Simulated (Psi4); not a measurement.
# NH3 (SMILES N): SCAN/aug-cc-pVDZ (density fitting with cc-pvqz-jkfit, sweep point 5)

Aim: the vertical ionisation energy of NH3 at SCAN/aug-cc-pVDZ (density fitting with cc-pvqz-jkfit, sweep point 5), from 2 runs. 

The results are computed with Psi4 1.11.

## (1) The system as given

NH3 has 4 atoms, charge 0, and is taken as a singlet. SMILES: `N`. Geometry: relaxed at GFN2-xTB.

Bond lengths: N1–H2 1.013 Å, N1–H3 1.013 Å, N1–H4 1.013 Å. Angles: H2–N1–H3 107.7°, H2–N1–H4 107.7°, H3–N1–H4 107.7°.

## (2) The energy at SCAN/aug-cc-pVDZ (density fitting with cc-pvqz-jkfit, sweep point 5)

input.in reads:

```
memory 1600 mb

molecule m {
  N     -0.068160     0.242830     0.108060
  H      0.491930    -0.300470     0.753380
  H     -0.891960    -0.300620    -0.118350
  H      0.468190     0.358250    -0.743090
  units angstrom
  symmetry c1
}

set globals {
  puream true
  scf_type df
  dft_radial_points 99
  dft_spherical_points 590
  df_basis_scf cc-pvqz-jkfit
}

e, wfn = energy('scan/aug-cc-pVDZ', return_wfn=True)
```

The run is started by

```
$ psi4 -n 1 input.in input.out
```

input.out, shortened:

```text
[...]
  Running in c1 symmetry.
[...]
  Nuclear repulsion =   11.945306870429269
[...]
  Multiplicity = 1
[...]
  Nalpha       = 5
  Nbeta        = 5
[...]
    Number of basis functions: 50
[...]
   @DF-RKS iter   1:   -56.24411535570214   -1.38388e-01   1.64973e-02 ADIIS/DIIS
[...]
   @DF-RKS iter   7:   -56.53842166238939   -6.90939e-08   4.21256e-07 DIIS
[...]
    Orbital Energies [Eh]
    ---------------------
    Doubly Occupied:
       1A    -14.152076     2A     -0.820969     3A     -0.430825
       4A     -0.430719     5A     -0.235819
[...]
  @DF-RKS Final Energy:   -56.53842166238939
   => Energetics <=
    Nuclear Repulsion Energy =             11.9453068704292686
    One-Electron Energy =                 -99.6165500350062985
    Two-Electron Energy =                  39.1250126103378335
    DFT Exchange-Correlation Energy =      -7.9921911081501893
    Empirical Dispersion Energy =           0.0000000000000000
    VV10 Nonlocal Energy =                  0.0000000000000000
    Total Energy =                        -56.5384216623893892
[...]
 Multipole Moments:
 ------------------------------------------------------------------------------------
     Multipole            Electronic (a.u.)      Nuclear  (a.u.)        Total (a.u.)
 ------------------------------------------------------------------------------------
 L = 1.  Multiply by 2.5417464519 to convert [e a0] to [Debye]
 Dipole X            :         -0.0668486            0.2102521            0.1434034
 Dipole Y            :          0.2376410           -0.7490616           -0.5114206
 Dipole Z            :          0.1058575           -0.3333310           -0.2274734
 Magnitude           :                                                    0.5778060
[...]
```

Run time: 10 s. Hardware: 1 thread of AMD EPYC 7B13 (Zen 3), shared host; peak memory 1.1 GiB.

## (3) The doublet cation

job.inp reads:

```
memory 1600 mb

molecule m {
  1 2
  N     -0.068160     0.242830     0.108060
  H      0.491930    -0.300470     0.753380
  H     -0.891960    -0.300620    -0.118350
  H      0.468190     0.358250    -0.743090
  symmetry c1
}

set globals {
  reference uks
  puream true
  scf_type df
  dft_radial_points 99
  dft_spherical_points 590
  df_basis_scf cc-pvqz-jkfit
  maxiter 150
}

E, wfn = energy("scan/aug-cc-pVDZ", return_wfn=True)
print_variables()
```

The run is started by

```
$ psi4 job.inp job.out -n 1
```

job.out, shortened:

```text
[...]
  Running in c1 symmetry.
[...]
  Nuclear repulsion =   11.945306870429269
[...]
  Multiplicity = 2
[...]
  Nalpha       = 5
  Nbeta        = 4
[...]
    Number of basis functions: 50
[...]
   @DF-UKS iter   1:   -56.09055001258969    1.51769e-02   7.35024e-03 ADIIS/DIIS
[...]
   @DF-UKS iter   7:   -56.14661171024864   -7.99132e-08   2.87301e-07 DIIS
[...]
   @S^2 Observed:                7.541498808E-01
[...]
    Orbital Energies [Eh]
    ---------------------
    Alpha Occupied:
       1A    -14.628050     2A     -1.253695     3A     -0.830386
       4A     -0.830273     5A     -0.729006
    Alpha Virtual:
       6A     -0.222355     7A     -0.150580     8A     -0.150530
       9A     -0.090551    10A     -0.084323    11A     -0.084283
      12A     -0.059620    13A     -0.013202    14A     -0.013195
      15A      0.013346    16A      0.028979    17A      0.028996
      18A      0.135331    19A      0.235030    20A      0.235045
      21A      0.265493    22A      0.319679    23A      0.323654
      24A      0.323745    25A      0.382054    26A      0.382184
[...]
  @DF-UKS Final Energy:   -56.14661171024864
   => Energetics <=
    Nuclear Repulsion Energy =             11.9453068704292686
    One-Electron Energy =                 -95.4724402723619505
    Two-Electron Energy =                  35.0784820138884754
    DFT Exchange-Correlation Energy =      -7.6979603222044259
    Empirical Dispersion Energy =           0.0000000000000000
    VV10 Nonlocal Energy =                  0.0000000000000000
    Total Energy =                        -56.1466117102486351
[...]
 Multipole Moments:
 ------------------------------------------------------------------------------------
     Multipole            Electronic (a.u.)      Nuclear  (a.u.)        Total (a.u.)
 ------------------------------------------------------------------------------------
 L = 1.  Multiply by 2.5417464519 to convert [e a0] to [Debye]
 Dipole X            :         -0.0871746            0.2102521            0.1230775
 Dipole Y            :          0.3107344           -0.7490616           -0.4383272
 Dipole Z            :          0.1383052           -0.3333310           -0.1950258
 Magnitude           :                                                    0.4952917
[...]
```

It took 15 s on 1 thread of AMD EPYC 7B13 (Zen 3), shared host; peak memory 1.1 GiB.

## (4) What came out

At SCAN/aug-cc-pVDZ (density fitting with cc-pvqz-jkfit, sweep point 5):

| quantity | value |
| --- | --- |
| singlet NH3: total energy | -56.53842 Eh |
| singlet NH3: dipole moment | 1.47 D |
| singlet NH3: HOMO energy | -6.42 eV |
| singlet NH3: LUMO energy | -0.02 eV |
| singlet NH3: HOMO–LUMO gap | 6.39 eV |
| doublet cation: total energy | -56.14661 Eh |
| doublet cation: HOMO energy (highest over α and β) | -19.84 eV |
| doublet cation: LUMO energy (lowest over α and β) | -14.66 eV |
| doublet cation: ⟨S²⟩ | 0.754 |
| vertical ionisation energy (to the doublet cation) | 10.662 eV |

What this shows: Removing an electron at fixed nuclei costs 10.66 eV (246 kcal/mol). −ε(HOMO) before ionisation, 6.42 eV, is 4.24 eV below this ionisation energy.
